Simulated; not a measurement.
One elementary step

Start structure (C$_{2}$H$_{5}$ClO, closed shell), relaxed at PBE0-D4/def2-TZVP:

```xyz
9
angstrom
O -0.6497 -1.2058 -0.8291
C 0.0026 0.0306 -0.7280
H -0.6374 0.8567 -1.0660
H 0.8690 -0.0161 -1.3950
C 0.4999 0.3184 0.6674
Cl -0.8756 0.4336 1.8064
H 1.0335 1.2675 0.7131
H 1.1380 -0.4856 1.0322
H -1.3802 -1.1993 -0.2012
```

The step: C₂H₅ClO (OCCCl) → C₂H₃Cl (C=CCl) + H₂O; bonds formed: O1–H8; bonds broken: O1–C2, C5–H8. Computed with an electronic-structure code (basis: def2-TZVPP and def2-QZVPP); correlated methods freeze the cores. Extrapolation: Hartree–Fock as exp(−7.88 √X), correlation as X^−2.97. Energies below are by CCSD(T) at an estimated basis limit (MP2 extrapolated from triple and quadruple zeta, plus CCSD(T) − MP2 in triple zeta).

What are the electronic barrier and the energy of the step, from the start structure to the end structure? (An estimate is asked for; the value comes from the calculation.)

The calculation gives: Barrier 308.2 kJ/mol; step energy 50.3 kJ/mol (uphill); reverse barrier, their difference, 257.9 kJ/mol. Barrier and step energy count from the start structure, the reverse barrier from the end structure.

The saddle point: One imaginary mode of 1849i cm⁻¹.
| pair | start (Å) | saddle (Å) | end (Å) |
| --- | --- | --- | --- |
| O1–H8 | 2.68 | 1.18 | 0.96 |
| O1–C2 | 1.40 | 1.77 | 3.41 |
| C5–H8 | 1.09 | 1.50 | 2.64 |

Zero-point energy (harmonic, PBE0-D4): ZPE is 189.5 kJ/mol at the start and 167.6 kJ/mol at the saddle, so the barrier goes from 308.2 to 286.4 kJ/mol.

First-order rate constant out of the start structure at 498 K by transition-state theory, with harmonic vibrational free energies alone and no tunnelling: ΔA‡ = 285.6 kJ/mol, so k = (kB T/h) exp(−ΔA‡/kB T) ≈ 10^-17 s⁻¹ (an order of magnitude at best: rotation, the number of equivalent paths and anharmonicity are left out).

No T1 diagnostic of these runs exceeds 0.017.

For scale, one of the runs: CCSD(T)/def2-TZVPP, 205 basis functions, launched by `dft run in.yaml --threads 4 --pin off --events-out ev --progress --plain --max-ram 9574MiB`. The run took 16 s on 4 CPU threads of an Intel Xeon 6975P-C (shared host), with 2.9 GiB of host memory at its peak.
